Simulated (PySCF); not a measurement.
Q: What does the GFN2-xTB structure of 2-butanethiol (`CC[C@H](C)S`) look like in three dimensions?

A: 
```xyz
15
C4H10S angstrom
C     -1.693   -0.632    0.333
C     -0.813    0.554   -0.045
C      0.521    0.128   -0.650
C      1.433   -0.596    0.325
S      1.384    1.600   -1.338
H     -2.667   -0.279    0.665
H     -1.839   -1.288   -0.522
H     -1.249   -1.209    1.140
H     -1.342    1.175   -0.772
H     -0.626    1.167    0.841
H      0.347   -0.493   -1.533
H      1.009   -1.561    0.595
H      2.409   -0.765   -0.124
H      1.565   -0.007    1.232
H      1.558    2.214   -0.169
```

Any rigid rotation of these coordinates is as good. Atoms count from 1 in this order. Of the pairs four or more bonds apart, H8···H12 is among the closest relative to their van der Waals radii: 2.35 Å, 98 % of the sum of Bondi's values. S5 (thiol sulfur) is bent (angle 95.9°).

Bonds between heavy atoms (Å): C1–C2 1.525, C2–C3 1.525, C3–C4 1.519, C3–S5 1.840.

Structure optimised with GFN2-xTB, isolated species.

Point group: C1 (no symmetry element, even within 0.4 Å). No frequency check. The numbers are those of one conformer (C1–C2–C3–C4 -66°, C2–C3–S5–H 65°).

The numbers are calculated, not measured.

Cost: the TDDFT CAM-B3LYP/def2-SVPD run behind this (15 atoms in its input) needed 26 s of wall time on one thread of Arm Neoverse V2, with a peak memory of 0.81 GiB. The host was shared with other jobs.
